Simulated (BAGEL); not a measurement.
# C2H8Si (SMILES CC[SiH3]): HF/3-21G (density fitting with qzvpp-jkfit)

Aim: the vertical singlet–triplet gap of C2H8Si at HF/3-21G (density fitting with qzvpp-jkfit), from 2 runs. 

Program for the calculation: BAGEL 1.2.2.

1 further run of the same task is left out (set aside as unsound or not needed).

## (1) The structure to begin with

The species is C2H8Si (11 atoms), meant as a singlet with charge 0. As SMILES, `CC[SiH3]`. Geometry: relaxed at PBE0-D4/def2-TZVP.

Bond lengths: C1–C2 1.526 Å, C2–Si3 1.876 Å, C1–H4 1.093 Å, C1–H5 1.093 Å, C1–H6 1.093 Å, C2–H7 1.095 Å, C2–H8 1.095 Å, Si3–H9 1.489 Å, Si3–H10 1.489 Å, Si3–H11 1.489 Å. Some angles: C1–C2–Si3 113.4°, C1–C2–H7 110.5°, C1–C2–H8 110.5°, Si3–C2–H7 108.1°, Si3–C2–H8 108.1°, C2–C1–H4 111.6°, C2–C1–H5 111.4°, C2–C1–H6 111.4°, C2–Si3–H9 110.4°, C2–Si3–H10 110.4°.

## (2) A single-point energy at HF/3-21G (density fitting with qzvpp-jkfit)

Contents of job.json:

```json
{ "bagel": [

{
  "title": "molecule",
  "basis": "3-21g",
  "df_basis": "qzvpp-jkfit",
  "angstrom": "true",
  "geometry": [
    { "atom": "C", "xyz": [   -0.823500,    1.066900,   -0.423600 ] },
    { "atom": "C", "xyz": [   -0.543200,   -0.415600,   -0.195700 ] },
    { "atom": "Si", "xyz": [    1.152600,   -0.749700,    0.534600 ] },
    { "atom": "H", "xyz": [   -1.817400,    1.227700,   -0.849000 ] },
    { "atom": "H", "xyz": [   -0.097100,    1.509100,   -1.110400 ] },
    { "atom": "H", "xyz": [   -0.771600,    1.630900,    0.511400 ] },
    { "atom": "H", "xyz": [   -0.623600,   -0.969900,   -1.137000 ] },
    { "atom": "H", "xyz": [   -1.293700,   -0.848800,    0.474400 ] },
    { "atom": "H", "xyz": [    1.294200,   -0.066500,    1.850500 ] },
    { "atom": "H", "xyz": [    2.217400,   -0.232700,   -0.369400 ] },
    { "atom": "H", "xyz": [    1.371100,   -2.208500,    0.734800 ] }
  ]
},
{
  "title": "hf"
},
{
  "title": "print",
  "file": "orbitals.molden",
  "orbitals": "true"
}

]}
```

Launch:

```sh
$ BAGEL_NUM_THREADS=1 BAGEL job.json > job.out
```

What it wrote:

```text
* using 1 threads per process

  ===============================================================
  ===============================================================

  *** Geometry ***

  { "atom" : "C", "xyz" : [     -1.556189,      2.016149,     -0.800488 ] },
  { "atom" : "C", "xyz" : [     -1.026499,     -0.785370,     -0.369819 ] },
  { "atom" : "Si", "xyz" : [      2.178098,     -1.416728,      1.010248 ] },
  { "atom" : "H", "xyz" : [     -3.434388,      2.320017,     -1.604377 ] },
  { "atom" : "H", "xyz" : [     -0.183492,      2.851786,     -2.098352 ] },
  { "atom" : "H", "xyz" : [     -1.458113,      3.081954,      0.966406 ] },
  { "atom" : "H", "xyz" : [     -1.178433,     -1.832845,     -2.148619 ] },
  { "atom" : "H", "xyz" : [     -2.444739,     -1.604000,      0.896486 ] },
  { "atom" : "H", "xyz" : [      2.445684,     -0.125667,      3.496938 ] },
  { "atom" : "H", "xyz" : [      4.190279,     -0.439739,     -0.698065 ] },
  { "atom" : "H", "xyz" : [      2.591003,     -4.173460,      1.388571 ] },

  Number of auxiliary basis functions:      422

  Since a DF basis is specified, we compute 2- and 3-index integrals:
    o Being stored without compression. Storage requirement is 0.007 GB

  Number of basis functions:       47
  Number of electrons      :       34

    * METHOD: MOLECULE                             0.13

  *** RHF ***

  === Nuclear Repulsion ===
   112.7315755573

      * DIIS with orbital gradients will be used.

  === RHF iteration (3-21g) ===
      0       -367.28611846          0.01682085           0.02
      1       -367.33451989          0.00491258           0.02
      2       -367.33981907          0.00166158           0.02
      3       -367.34032131          0.00009193           0.02
      4       -367.34032442          0.00003172           0.02
      5       -367.34032468          0.00000382           0.02
      6       -367.34032468          0.00000107           0.02
      7       -367.34032468          0.00000029           0.02
      8       -367.34032468          0.00000003           0.02
      9       -367.34032468          0.00000001           0.02
     10       -367.34032468          0.00000000           0.02
    * SCF iteration converged.

    * Permanent dipole moment:
           (    0.279500,    -0.046766,     0.119818) a.u.

    * METHOD: HF                                   0.30

    * METHOD: PRINT                                0.01

  ===============================================================
```

Run time: 0.56 s. Hardware: 1 thread of Arm Neoverse V1, shared host.

## (3) The triplet at the same level

Contents of input.json:

```json
{ "bagel": [

{
  "title": "molecule",
  "basis": "3-21g",
  "df_basis": "qzvpp-jkfit",
  "angstrom": "true",
  "geometry": [
    { "atom": "C", "xyz": [      -0.823500,       1.066900,      -0.423600 ] },
    { "atom": "C", "xyz": [      -0.543200,      -0.415600,      -0.195700 ] },
    { "atom": "Si", "xyz": [       1.152600,      -0.749700,       0.534600 ] },
    { "atom": "H", "xyz": [      -1.817400,       1.227700,      -0.849000 ] },
    { "atom": "H", "xyz": [      -0.097100,       1.509100,      -1.110400 ] },
    { "atom": "H", "xyz": [      -0.771600,       1.630900,       0.511400 ] },
    { "atom": "H", "xyz": [      -0.623600,      -0.969900,      -1.137000 ] },
    { "atom": "H", "xyz": [      -1.293700,      -0.848800,       0.474400 ] },
    { "atom": "H", "xyz": [       1.294200,      -0.066500,       1.850500 ] },
    { "atom": "H", "xyz": [       2.217400,      -0.232700,      -0.369400 ] },
    { "atom": "H", "xyz": [       1.371100,      -2.208500,       0.734800 ] }
  ]
},

{ "title": "uhf", "nopen": 2 },

{ "title": "print", "file": "orbitals.molden", "orbitals": "true" }

]}
```

Launch:

```sh
$ BAGEL_NUM_THREADS=1 BAGEL input.json > input.out
```

What it wrote:

```text
* using 1 threads per process

  ===============================================================
  ===============================================================

  *** Geometry ***

  { "atom" : "C", "xyz" : [     -1.556189,      2.016149,     -0.800488 ] },
  { "atom" : "C", "xyz" : [     -1.026499,     -0.785370,     -0.369819 ] },
  { "atom" : "Si", "xyz" : [      2.178098,     -1.416728,      1.010248 ] },
  { "atom" : "H", "xyz" : [     -3.434388,      2.320017,     -1.604377 ] },
  { "atom" : "H", "xyz" : [     -0.183492,      2.851786,     -2.098352 ] },
  { "atom" : "H", "xyz" : [     -1.458113,      3.081954,      0.966406 ] },
  { "atom" : "H", "xyz" : [     -1.178433,     -1.832845,     -2.148619 ] },
  { "atom" : "H", "xyz" : [     -2.444739,     -1.604000,      0.896486 ] },
  { "atom" : "H", "xyz" : [      2.445684,     -0.125667,      3.496938 ] },
  { "atom" : "H", "xyz" : [      4.190279,     -0.439739,     -0.698065 ] },
  { "atom" : "H", "xyz" : [      2.591003,     -4.173460,      1.388571 ] },

  Number of auxiliary basis functions:      422

  Since a DF basis is specified, we compute 2- and 3-index integrals:
    o Being stored without compression. Storage requirement is 0.007 GB

  Number of basis functions:       47
  Number of electrons      :       34

    * METHOD: MOLECULE                             0.13

  *** Open-shell HF ***

  === Nuclear Repulsion ===
   112.7315755573

      * DIIS with orbital gradients will be used.

  === UHF iteration (3-21g) ===
      0       -366.95164371          0.02693540           0.04
      1       -367.00696354          0.00799067           0.04
      2       -367.01721305          0.00410693           0.04
      3       -367.02106326          0.00231553           0.04
      4       -367.02329002          0.00086115           0.04
      5       -367.02384446          0.00025192           0.04
      6       -367.02392265          0.00015882           0.04
      7       -367.02394857          0.00008572           0.04
      8       -367.02396351          0.00004174           0.04
      9       -367.02396820          0.00002185           0.04
     10       -367.02397014          0.00001284           0.04
     11       -367.02397072          0.00000766           0.04
     12       -367.02397100          0.00000451           0.04
     13       -367.02397106          0.00000220           0.04
     14       -367.02397107          0.00000135           0.04
     15       -367.02397108          0.00000073           0.04
     16       -367.02397108          0.00000039           0.04
     17       -367.02397108          0.00000019           0.04
     18       -367.02397108          0.00000012           0.04
     19       -367.02397108          0.00000006           0.04
     20       -367.02397108          0.00000002           0.04
     21       -367.02397108          0.00000002           0.04
     22       -367.02397108          0.00000001           0.04
    * SCF iteration converged.

    * S^2 (UHF) is 2.0098

    * Permanent dipole moment:
           (    1.761224,    -0.585548,     0.776443) a.u.

    * METHOD: UHF                                  1.01

    * METHOD: PRINT                                0.01

  ===============================================================
```

Run time: 1.3 s. Hardware: 1 thread of Arm Neoverse V1, shared host.

## (4) Outcome

At HF/3-21G (density fitting with qzvpp-jkfit):

| quantity | value |
| --- | --- |
| singlet: total energy | -367.34032 Eh |
| singlet: dipole moment | 0.78 D |
| singlet: HOMO energy | -11.58 eV |
| singlet: LUMO energy | 4.89 eV |
| singlet: HOMO–LUMO gap | 16.47 eV |
| triplet: total energy | -367.02397 Eh |
| triplet: dipole moment | 5.11 D |
| triplet: ⟨S²⟩ | 2.010 |
| vertical energy of the triplet above the singlet | 8.608 eV |

At this shape the triplet lies 8.61 eV (199 kcal/mol) above the singlet.
